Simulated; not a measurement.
Basis-set extrapolation for `OC1COC1` (PBE0-D4/def2-TZVP geometry, frozen core, the Gaussian-basis code of the program). Multiplicity 1, RHF reference.

```tsv
	def2-TZVPP	def2-QZVPP
HF	-266.877413	-266.889838
MP2 correlation	-0.974354	-1.044821
CCSD(T) correlation	-1.043494	not run
```

Energies in hartree. Use E(X) = E(∞) + A·exp(−7.88·√X) for Hartree–Fock and E(X) = E(∞) + B·X^(−2.97) for correlation, with X = 3 and 4, and add CCSD(T) minus MP2 of the smaller set to the MP2 limit.

**Question.** What is the CCSD(T) energy at the basis-set limit?

**Answer.** HF limit: -266.889838 + (-0.012425) × 0.13774 = -266.89155. MP2 limit: -1.044821 + (-0.070467) × 0.74074 = -1.09702. Higher-order term: -1.043494 − (-0.974354) = -0.06914. Total: -268.05771 hartree, 359.2 kJ/mol below CCSD(T)/def2-TZVPP.

Wall times of runs on this molecule (11 atoms): PBE0-D4/def2-TZVPP single point, 1.3 s; CCSD(T)/def2-TZVPP single point, 52 s. They ran on 4 threads of Intel Xeon Platinum 8581C. The hosts were shared, so the times are rough. The program was a development build.
